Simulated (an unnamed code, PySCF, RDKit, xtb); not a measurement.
# Solving CH7N2O+, step by step

Given the formula CH7N2O+ (charge +1) and nothing else, which arrangement of the atoms is the most stable in the gas at 298.15 K, and what are its properties?

The funnel: GFN2-xTB relaxations, single points with a density functional, relaxations at BLYP-D3(BJ)/def2-SVP, harmonic vibrations, and a last energy at a higher level. All values are calculated.

7 further runs of the same task are left out: 7 set aside as unsound or not needed.

**1. Candidates**

A program enumerates the bonding patterns with one Lewis structure each (two rings at most, one unusual centre or charged pair), with their diastereomers. O–O, O–halogen and N–halogen bonds and N–N–N chains are not drawn. That gives 34 candidates.

c011 C[NH2+][NH2+][O-]; c104 CN([NH3+])O; c110 [CH2-][NH2+]O[NH3+]; c122 [CH2-][NH2+][NH2+]O; c125 CN(N)[OH2+]; c134 N[NH2+]CO; c135 CON[NH3+]; c138 CO[NH2+]N; c142 NC[OH+]N; c177 C[O+](N)N; c180 N[C@H]([NH3+])O; c193 NCN[OH2+]; c220 NNC[OH2+]; c293 [CH2-][N@H+]([NH3+])O; c298 [NH3+][NH2+][CH-]O; c325 CN[NH2+]O; c337 [NH3+][CH-][NH2+]O; c338 NC(N)[OH2+]; c466 [NH3+][C-]([NH3+])O; c487 CNO[NH3+]; c501 NC[NH2+]O; c560 C[N@H+](N)O; c577 NCO[NH3+]; c603 [NH3+]C[NH2+][O-]; c619 NOC[NH3+]; c632 C[N@H+]([NH3+])[O-]; c668 C[NH2+]NO; c772 CN[OH+]N; c812 C[OH+]NN; c821 C[NH2+]ON; c850 [NH3+][CH-]O[NH3+]; c868 [NH3+]CNO; c879 [NH3+]NCO; c977 CNN[OH2+].

Candidates are built by distance geometry, with a force field where one applies, in up to four conformers (letters a to d).

**2. Search with GFN2-xTB**

All 58 starts are relaxed the same way. One of them, c293a (enumerated, embedded by distance geometry and MMFF94), in full:

Input file start.xyz:

```xyz
11
c293a
C     -0.461291    -2.070243    -1.053860
N      0.346894    -1.522157    -2.065419
N      1.808851    -1.751989    -1.729492
O      0.205848    -0.038522    -2.117980
H     -0.687870    -1.497113    -0.160456
H     -1.045354    -2.970999    -1.259730
H      0.117893    -1.903255    -3.071660
H      2.502468    -1.410273    -2.411665
H      2.051809    -2.788809    -1.674213
H      2.091451    -1.344491    -0.827421
H     -0.724529     0.100864    -2.473869
```

Started as:

```bash
xtb start.xyz --gfn 2 --opt --chrg 1
```

Standard output (excerpt; [...] marks lines left out):

```text
* xtb version 6.7.1
[...]
          :  # basis functions                  23          :
[...]
          :  # electrons                        26          :
[...]
          :  Hamiltonian                  GFN2-xTB          :
[...]
          :  net charge                          1          :
          :  unpaired electrons                  0          :
[...]
   *** convergence criteria satisfied after 11 iterations ***
[...]
   *** GEOMETRY OPTIMIZATION CONVERGED AFTER 34 ITERATIONS ***
[...]
   *** convergence criteria satisfied after 3 iterations ***
[...]
         ::                     SUMMARY                     ::
         :::::::::::::::::::::::::::::::::::::::::::::::::::::
         :: total energy             -15.116194771838 Eh    ::
         :: gradient norm              0.000797716013 Eh/a0 ::
         :: HOMO-LUMO gap              4.746777285599 eV    ::
         ::.................................................::
         :: SCC energy               -15.277013522675 Eh    ::
         :: -> isotropic ES            0.119439724255 Eh    ::
         :: -> anisotropic ES         -0.023147036729 Eh    ::
         :: -> anisotropic XC          0.012974233346 Eh    ::
         :: -> dispersion             -0.003251566743 Eh    ::
         :: repulsion energy           0.160818750837 Eh    ::
         :: add. restraining           0.000000000000 Eh    ::
         :: total charge               1.000000000000 e     ::
         :::::::::::::::::::::::::::::::::::::::::::::::::::::
[...]
        13        2.0000           -0.5968020             -16.2398 (HOMO)
        14                         -0.4223612             -11.4930 (LUMO)
[...]
          | TOTAL ENERGY              -15.116194771838 Eh   |
          | GRADIENT NORM               0.000797716013 Eh/α |
          | HOMO-LUMO GAP               4.746777285599 eV   |
           -------------------------------------------------
[...]
```

**3. Distinct minima at GFN2-xTB**

58 of the 58 relaxations converged; 9 ended on a minimum already found. 49 distinct structures remain, the lowest 22 here:

| label | start | SMILES after | spin | energy (kcal/mol) | note |
| --- | --- | --- | --- | --- | --- |
| c338a | drawn | NC=[NH2+].O | singlet | -8.6 | fell apart |
| c298a | drawn | [NH4].[NH][CH][OH] ‡ | singlet | 0.0 | H-bridged |
| c180a | drawn | N[C@H]([NH3+])O | singlet | 4.5 |  |
| c220b | drawn | [NH3+]NCO | singlet | 29.1 | bonds changed |
| c220a | drawn | [NH3+]NCO | singlet | 29.2 | bonds changed |
| c134a | drawn | N[NH2+]CO | singlet | 34.0 |  |
| c134b | drawn | N[NH2+]CO | singlet | 34.2 |  |
| c193b | drawn | [NH3+]CNO | singlet | 34.4 | bonds changed |
| c293a | drawn | C=NO.[NH4+] | singlet | 35.3 | fell apart |
| c193a | drawn | [NH3+]CNO | singlet | 36.2 | bonds changed |
| c193c | drawn | C1N[NH2+]1.O | singlet | 38.2 | fell apart |
| c850a | drawn | N.[NH3+]C=O | singlet | 38.4 | fell apart |
| c577a | drawn | NOC[NH3+] | singlet | 39.7 | bonds changed |
| c125a | drawn | CN=[NH2+].O | singlet | 40.4 | fell apart |
| c977a | drawn | O.[H]/N=[NH+]\C | singlet | 41.7 | fell apart |
| c466a | drawn | [NH3+][C-]([NH3+])O | singlet | 43.8 |  |
| c501a | drawn | NC[NH2+]O | singlet | 44.5 |  |
| c501b | drawn | NC[NH2+]O | singlet | 45.3 |  |
| c501c | drawn | NC[NH2+]O | singlet | 45.7 |  |
| c104a | drawn | CN([NH3+])O | singlet | 51.3 |  |
| c668c | drawn | C[NH2+]NO | singlet | 52.6 |  |
| c668a | drawn | C[NH2+]NO | singlet | 53.3 |  |

‡ marks the bonded skeleton alone, with all bonds drawn single: no Lewis structure was assigned that passes a check against the bond lengths.

**4. Second filter: single points**

A choice of the minima (the low ones first, few conformers of a pattern, up to a cap) and the lowest that fell apart get a single point at r2SCAN-D4/def2-SVP on the tight-binding geometry, and one at HF/STO-3G for comparison. The lowest singlets are also tried as triplets at the same geometry (label ending in t). The first, c298a:

Input file input.yaml:

```yaml
crystal:
  periodic: [false, false, false]
  atoms:
    - {symbol: C, position_ang: [0.578098, -1.718279, -3.243625]}
    - {symbol: "N", position_ang: [0.555164, -1.410903, 0.109063]}
    - {symbol: "N", position_ang: [0.587774, -2.477821, -2.224760]}
    - {symbol: O, position_ang: [0.559333, -0.422609, -3.062222]}
    - {symbol: H, position_ang: [1.213579, -1.874304, 0.731518]}
    - {symbol: H, position_ang: [0.816561, -0.432130, 0.013018]}
    - {symbol: H, position_ang: [-0.379176, -1.469517, 0.507901]}
    - {symbol: H, position_ang: [0.572330, -1.947555, -1.016495]}
    - {symbol: H, position_ang: [0.605113, -3.476395, -2.376186]}
    - {symbol: H, position_ang: [0.583553, -2.100940, -4.266878]}
    - {symbol: H, position_ang: [0.552125, 0.096291, -3.879473]}
basis:
  gaussian:
    orbitals: def2-SVP
total_charge: 1
magnetization:
  spin_polarized: false
hamiltonian:
  xc: {name: r2SCAN}
  dispersion: d4
scf:
  lower_state_search: "off"
```

Started as:

```bash
dft run input.yaml --threads 2 --pin off --max-ram 4350MiB --events-out events.jsonl --progress --plain --runs-dir runs
```

Standard output (excerpt; [...] marks lines left out):

```text
Warning: RAYON_NUM_THREADS=2 ignored (pool sized by the plan → 2); use --threads N
Functional definition: r2SCAN
  name "r2SCAN"
[...]
1051 factors; their error is unknown
[...]
mean field -6164.10582007 eV, -226.5267107065 hartree, gradient 3.5e-6 eV, S^2 0.000000; 0 other end points of the search recorded, 0 dependent functions left out
reference -6164.10582901 eV, -226.5267110352 hartree; 17, 17 occupied and 74, 74 virtual orbitals, 1051 factors
Total energy: -6164.13692251 eV, -226.5278537003 hartree
Checks for a lower state left out: stability, starts, cluster_reference, orbital_swaps, neighbouring_geometries, increment
```

Run time: 0.62 s. Hardware: 2 threads of Intel Xeon 6975P-C (Granite Rapids), shared host.


| label | SMILES | spin | GFN2-xTB | HF/STO-3G | r2SCAN-D4/def2-SVP |
| --- | --- | --- | --- | --- | --- |
| c298a | [NH4].[NH][CH][OH] ‡ | singlet | 0.0 | 0.0 | -11.2 |
| c338a | NC=[NH2+].O | singlet | -8.6 | 19.1 | -10.2 |
| c180a | N[C@H]([NH3+])O | singlet | 4.5 | 0.0 | 0.0 |
| c220b | [NH3+]NCO | singlet | 29.1 | 22.6 | 35.0 |
| c220a | [NH3+]NCO | singlet | 29.2 | 21.9 | 36.3 |
| c298at | [NH4].[NH][CH][OH] ‡ | triplet | – | – | 109.9 |
| c180at | N[C@H]([NH3+])O | triplet | – | – | 168.3 |
| c220bt | [NH3+]NCO | triplet | – | – | 199.2 |

‡ marks the bonded skeleton alone, with all bonds drawn single: no Lewis structure was assigned that passes a check against the bond lengths.

**5. Third filter: density-functional geometries**

3 candidates are relaxed at BLYP-D3(BJ)/def2-SVP (chosen among the lowest in one piece). The first, c298a:

Input file input.yaml:

```yaml
crystal:
  periodic: [false, false, false]
  atoms:
    - symbol: C
      position_ang: [0.578098, -1.718279, -3.243625]
    - symbol: N
      position_ang: [0.555164, -1.410903, 0.109063]
    - symbol: N
      position_ang: [0.587774, -2.477821, -2.224760]
    - symbol: O
      position_ang: [0.559333, -0.422609, -3.062222]
    - symbol: H
      position_ang: [1.213579, -1.874304, 0.731518]
    - symbol: H
      position_ang: [0.816561, -0.432130, 0.013018]
    - symbol: H
      position_ang: [-0.379176, -1.469517, 0.507901]
    - symbol: H
      position_ang: [0.572330, -1.947555, -1.016495]
    - symbol: H
      position_ang: [0.605113, -3.476395, -2.376186]
    - symbol: H
      position_ang: [0.583553, -2.100940, -4.266878]
    - symbol: H
      position_ang: [0.552125, 0.096291, -3.879473]
basis:
  gaussian:
    orbitals: def2-SVP
relax:
  f_tol: 0.003
hamiltonian:
  xc: {name: BLYP}
  dispersion: d3bj
total_charge: 1
scf:
  lower_state_search: "off"
```

Started as:

```bash
dft run input.yaml --threads 2 --pin off --max-ram 4350MiB --events-out events.jsonl --progress --plain --runs-dir runs
```

Standard output (excerpt; [...] marks lines left out):

```text
Warning: RAYON_NUM_THREADS=2 ignored (pool sized by the plan → 2); use --threads N
[...]
Functional definition: BLYP
  name "BLYP"
[...]
1051 factors; their error is unknown
[...]
mean field -6165.48775306 eV, -226.5774958071 hartree, gradient 4.8e-6 eV, S^2 0.000000; 0 other end points of the search recorded, 0 dependent functions left out
[...]
reference -6165.48804418 eV, -226.5775065058 hartree; 17, 17 occupied and 74, 74 virtual orbitals, 1051 factors
[...]
Atom 7 at     0.541541    -1.992195    -1.151310 Å, force     0.000272    -0.000143     0.000822 eV/Å
Atom 8 at     0.494458    -3.449475    -2.393590 Å, force     0.000106     0.000447     0.000522 eV/Å
Atom 9 at     0.578079    -2.137785    -4.321952 Å, force     0.000205    -0.000027     0.000260 eV/Å
Atom 10 at     0.671209     0.069125    -4.053788 Å, force     0.000063     0.000033     0.000302 eV/Å
Dipole moment:    -0.005070    -0.133386    -0.060467 e Å
Checks for a lower state left out: stability, starts, cluster_reference, orbital_swaps, neighbouring_geometries, increment
```

It took 11 s on 2 threads of Intel Xeon 6975P-C (Granite Rapids), shared host.

Energy change by step (eV): 0.0000, -0.0731, -0.0859, -0.0876, -0.0879, -0.0885, -0.0892, -0.0674, -0.0976, -0.1008, -0.1009, -0.1010, -0.1010, -0.1010, -0.1010, -0.1010, -0.1010, -0.1010, -0.1010, -0.1010, -0.1010.

After the run. Bond lengths: C1–N3 1.295 Å, C1–O4 1.320 Å, N2–H5 1.033 Å, N2–H6 1.033 Å, N2–H7 1.033 Å, N3–H8 1.180 Å, N3–H9 1.027 Å, C1–H10 1.107 Å, O4–H11 0.981 Å. Angles: N3–C1–O4 119.5°, C1–N3–H8 123.1°, C1–N3–H9 116.6°, N3–C1–H10 121.5°, O4–C1–H10 119.0°, C1–O4–H11 112.0°, H8–N3–H9 120.3°, H5–N2–H6 106.4°, H5–N2–H7 106.4°, H6–N2–H7 106.4°.

**6. After refinement**

| label | spin | r2SCAN-D4/def2-SVP (kcal/mol) | BLYP-D3(BJ)/def2-SVP, relaxed (kcal/mol) | time | note |
| --- | --- | --- | --- | --- | --- |
| c298a | singlet | -11.2 | 0.0 | 11 s | fell apart (N.[H]/[O+]=C/N) |
| c180a | singlet | 0.0 | 15.9 | 11 s |  |
| c220b | singlet | 35.0 | 49.0 | 6.9 s |  |

c298a: Bond lengths: C1–N3 1.295 Å, C1–O4 1.320 Å, N2–H5 1.033 Å, N2–H6 1.033 Å, N2–H7 1.033 Å, N3–H8 1.180 Å, N3–H9 1.027 Å, C1–H10 1.107 Å, O4–H11 0.981 Å. Angles: N3–C1–O4 119.5°, C1–N3–H8 123.1°, C1–N3–H9 116.6°, N3–C1–H10 121.5°, O4–C1–H10 119.0°, C1–O4–H11 112.0°, H8–N3–H9 120.3°, H5–N2–H6 106.4°, H5–N2–H7 106.4°, H6–N2–H7 106.4°.

c180a: Bond lengths: C1–N2 1.372 Å, C1–N3 1.678 Å, C1–O4 1.386 Å, N2–H5 1.021 Å, N2–H6 1.023 Å, C1–H7 1.112 Å, N3–H8 1.034 Å, N3–H9 1.037 Å, N3–H10 1.037 Å, O4–H11 0.980 Å. Some angles: N2–C1–N3 112.4°, N2–C1–O4 116.7°, N3–C1–O4 96.8°, C1–N2–H5 121.5°, C1–N2–H6 120.4°, N2–C1–H7 111.7°, N3–C1–H7 100.9°, O4–C1–H7 116.2°, C1–N3–H8 111.5°, C1–N3–H9 111.0°.

c220b: Bond lengths: C1–N3 1.468 Å, N2–N3 1.471 Å, C1–O4 1.424 Å, N2–H5 1.037 Å, N2–H6 1.040 Å, N3–H7 1.033 Å, C1–H8 1.114 Å, C1–H9 1.111 Å, N2–H10 1.055 Å, O4–H11 0.979 Å. Some angles: C1–N3–N2 107.7°, N3–C1–O4 107.0°, C1–N3–H7 109.1°, N2–N3–H7 104.9°, N3–C1–H8 109.1°, N3–C1–H9 105.5°, O4–C1–H8 112.5°, O4–C1–H9 113.7°, N3–N2–H5 110.8°, N3–N2–H6 109.1°.

**7. Harmonic analysis of the finalists**

The lowest few in one piece go on as finalists (c298a drops out). Harmonic vibrations at BLYP-D3(BJ)/def2-SVP test each finalist and give the zero-point energy and the thermal terms. The first, c180a:

Input file input.yaml:

```yaml
crystal:
  periodic: [false, false, false]
  atoms:
    - {symbol: C, position_ang: [0.267654, -1.531401, -2.074979]}
    - {symbol: N, position_ang: [-0.501622, -2.301929, -1.240078]}
    - {symbol: "N", position_ang: [1.888745, -1.539773, -1.639992]}
    - {symbol: O, position_ang: [0.085311, -0.159776, -1.999168]}
    - {symbol: H, position_ang: [-0.790298, -3.245554, -1.500419]}
    - {symbol: H, position_ang: [-0.811821, -1.935228, -0.337151]}
    - {symbol: H, position_ang: [0.322880, -1.963880, -3.098457]}
    - {symbol: H, position_ang: [2.259811, -2.503232, -1.575488]}
    - {symbol: H, position_ang: [2.456657, -0.995441, -2.315428]}
    - {symbol: H, position_ang: [1.980556, -1.081425, -0.714517]}
    - {symbol: H, position_ang: [-0.837421, 0.058377, -2.247737]}
basis:
  gaussian: {orbitals: def2-SVP}
total_charge: 1
hamiltonian: {xc: {name: BLYP}, dispersion: d3bj}
scf: {lower_state_search: off}
phonons: {}
```

Started as:

```bash
dft run input.yaml --threads 2 --pin off --max-ram 4350MiB --events-out events.jsonl --progress --plain --runs-dir runs
```

Standard output (excerpt; [...] marks lines left out):

```text
Warning: RAYON_NUM_THREADS=2 ignored (pool sized by the plan → 2); use --threads N
[... 2 set-up lines as earlier in the session ...]
[...]
1051 factors; their error is unknown
[...]
mean field -6164.85455016 eV, -226.5542260297 hartree, gradient 3.3e-6 eV, S^2 0.000000; 0 other end points of the search recorded, 0 dependent functions left out
[...]
reference -6164.85482510 eV, -226.5542361337 hartree; 17, 17 occupied and 74, 74 virtual orbitals, 1051 factors
[...]
Atom 10 at    -0.837421     0.058377    -2.247737 Å, force    -0.000445     0.000146    -0.000216 eV/Å
Dipole moment:     0.401390    -0.402730     0.069555 e Å
Vibrations: 165.32 174.21 279.22 351.86 381.70 482.61 539.67 572.52 880.46 884.42 969.98 1173.64 1195.71 1270.31 1313.86 1334.98 1426.52 1545.26 1558.07 1568.00 2971.28 3294.68 3398.97 3425.20 3471.20 3593.92 3646.83 cm⁻¹, zero-point energy 2.595634 eV
Checks for a lower state left out: stability, starts, cluster_reference, orbital_swaps, neighbouring_geometries, increment
```

Run time: 28 s. Hardware: 2 threads of Intel Xeon 6975P-C (Granite Rapids), shared host.

**8. Thermal terms of the finalists**

At 298.15 K and 1 atm, ideal gas, rigid rotor and harmonic oscillator:

| label | SMILES | spin | point group | lowest mode (cm⁻¹) | zero-point (kcal/mol) | G − E (kcal/mol) |
| --- | --- | --- | --- | --- | --- | --- |
| c180a | N[C@H]([NH3+])O | singlet | C1 | 165 | 59.9 | 41.8 |
| c220b | [NH3+]NCO | singlet | C1 | 193 | 61.0 | 43.5 |

Chiral structures get −RT ln 2 for their mirror image.

**9. The final energy**

Single points at CCSD(T)/def2-SVP + MP2/def2-TZVPP - MP2/def2-SVP on the refined geometries decide the order.

c180a, CCSD(T)/def2-SVP:

input.yaml: that of step 7 with these lines changed.

```diff
@@ -4,3 +4,3 @@
     - {symbol: C, position_ang: [0.267654, -1.531401, -2.074979]}
-    - {symbol: N, position_ang: [-0.501622, -2.301929, -1.240078]}
+    - {symbol: "N", position_ang: [-0.501622, -2.301929, -1.240078]}
     - {symbol: "N", position_ang: [1.888745, -1.539773, -1.639992]}
@@ -17,4 +17,2 @@
 total_charge: 1
-hamiltonian: {xc: {name: BLYP}, dispersion: d3bj}
-scf: {lower_state_search: off}
-phonons: {}
+correlation: {method: ccsd_t, frozen_orbitals: {O: 1, C: 1, "N": 1, H: 0}}
```

Started as:

```bash
dft run input.yaml --threads 2 --pin off --max-ram 4350MiB --events-out events.jsonl --progress --plain --runs-dir runs
```

Standard output (excerpt; [...] marks lines left out):

```text
Warning: RAYON_NUM_THREADS=2 ignored (pool sized by the plan → 2); use --threads N
Functional definition: HF
  name "HF"
[...]
927 factors; integrals over basis functions are off by at most 1.2e-3 eV
[...]
mean field -6130.89995303 eV, -225.3064176006 hartree, gradient 2.8e-6 eV, S^2 0.000000; 0 other end points of the search recorded, 0 dependent functions left out
4 core orbitals not correlated: weight in the atoms' cores, before any rotation towards them, 1.000 or more for the frozen orbitals, at most 0.000 for the correlated occupied ones
reference -6130.89995303 eV, -225.3064176006 hartree; 13, 13 occupied and 74, 74 virtual orbitals, 927 factors
second order -18.35869821 eV of doubles, -0.00000000 eV of singles
cycle   1  -18.85678225 eV  change   -5.0e-1 eV  update   8.4e-2
[...]
cycle   9  -19.38348362 eV  change   -2.2e-5 eV  update   1.9e-5
perturbative correction -0.50979105 eV, -0.0187344757 hartree
Total energy: -6150.79322770 eV, -226.0374819607 hartree
```

It took 2.6 s on 2 threads of Intel Xeon 6975P-C (Granite Rapids), shared host.

**10. c180a at MP2/def2-TZVPP**

input.yaml: that of step 9 with these lines changed.

```diff
@@ -1 +1,3 @@
+basis:
+  gaussian: {orbitals: def2-TZVPP}
 crystal:
@@ -14,5 +16,3 @@
     - {symbol: H, position_ang: [-0.837421, 0.058377, -2.247737]}
-basis:
-  gaussian: {orbitals: def2-SVP}
 total_charge: 1
-correlation: {method: ccsd_t, frozen_orbitals: {O: 1, C: 1, "N": 1, H: 0}}
+correlation: {method: mp2, frozen_orbitals: {O: 1, C: 1, "N": 1, H: 0}}
```

Started as:

```bash
dft run input.yaml --threads 2 --pin off --max-ram 4350MiB --events-out events.jsonl --progress --plain --runs-dir runs
```

Standard output (excerpt; [...] marks lines left out):

```text
Warning: RAYON_NUM_THREADS=2 ignored (pool sized by the plan → 2); use --threads N
[... 2 set-up lines as earlier in the session ...]
[...]
1325 factors; integrals over basis functions are off by at most 1.0e-3 eV
[...]
mean field -6138.14555738 eV, -225.5726886491 hartree, gradient 2.2e-6 eV, S^2 0.000000; 0 other end points of the search recorded, 0 dependent functions left out
4 core orbitals not correlated: weight in the atoms' cores, before any rotation towards them, 1.000 or more for the frozen orbitals, at most 0.000 for the correlated occupied ones
reference -6138.14555738 eV, -225.5726886491 hartree; 13, 13 occupied and 205, 205 virtual orbitals, 1325 factors
second order -22.88421997 eV of doubles, -0.00000000 eV of singles
Total energy: -6161.02977734 eV, -226.4136682214 hartree
```

Run time: 2.1 s. Hardware: 2 threads of Intel Xeon 6975P-C (Granite Rapids), shared host.

**11. c220b at CCSD(T)/def2-SVP**

Input file input.yaml:

```yaml
crystal:
  periodic: [false, false, false]
  atoms:
    - {symbol: C, position_ang: [1.408379, -2.206527, -1.785473]}
    - {symbol: "N", position_ang: [-0.704062, -1.150412, -1.549360]}
    - {symbol: N, position_ang: [0.342576, -1.889600, -0.827140]}
    - {symbol: O, position_ang: [1.691115, -1.010246, -2.504149]}
    - {symbol: H, position_ang: [-1.289723, -0.603834, -0.890879]}
    - {symbol: H, position_ang: [-1.326308, -1.827498, -2.034542]}
    - {symbol: H, position_ang: [0.704939, -1.221804, -0.127045]}
    - {symbol: H, position_ang: [1.066134, -3.032149, -2.450139]}
    - {symbol: H, position_ang: [2.259998, -2.571662, -1.171789]}
    - {symbol: H, position_ang: [-0.251405, -0.520977, -2.264835]}
    - {symbol: H, position_ang: [2.277570, -1.185214, -3.268103]}
basis:
  gaussian:
    orbitals: def2-SVP
total_charge: 1
correlation:
  method: ccsd_t
  frozen_orbitals: {O: 1, C: 1, "N": 1, H: 0}
```

Started as:

```bash
dft run input.yaml --threads 2 --pin off --max-ram 4350MiB --events-out events.jsonl --progress --plain --runs-dir runs
```

Standard output (excerpt; [...] marks lines left out):

```text
Warning: RAYON_NUM_THREADS=2 ignored (pool sized by the plan → 2); use --threads N
[... 2 set-up lines as earlier in the session ...]
[...]
929 factors; integrals over basis functions are off by at most 9.7e-4 eV
[...]
mean field -6129.48452441 eV, -225.2544015582 hartree, gradient 1.9e-6 eV, S^2 0.000000; 0 other end points of the search recorded, 0 dependent functions left out
4 core orbitals not correlated: weight in the atoms' cores, before any rotation towards them, 1.000 or more for the frozen orbitals, at most 0.000 for the correlated occupied ones
reference -6129.48452441 eV, -225.2544015582 hartree; 13, 13 occupied and 74, 74 virtual orbitals, 929 factors
second order -18.32343383 eV of doubles, -0.00000000 eV of singles
cycle   1  -18.90097949 eV  change   -5.8e-1 eV  update   8.1e-2
[...]
cycle   9  -19.44203699 eV  change   -2.9e-6 eV  update   1.5e-5
perturbative correction -0.50625880 eV, -0.0186046677 hartree
Total energy: -6149.43282019 eV, -225.9874879068 hartree
```

Run time: 2.6 s. Hardware: 2 threads of Intel Xeon 6975P-C (Granite Rapids), shared host.

(Part 1 of 2 ends here.)
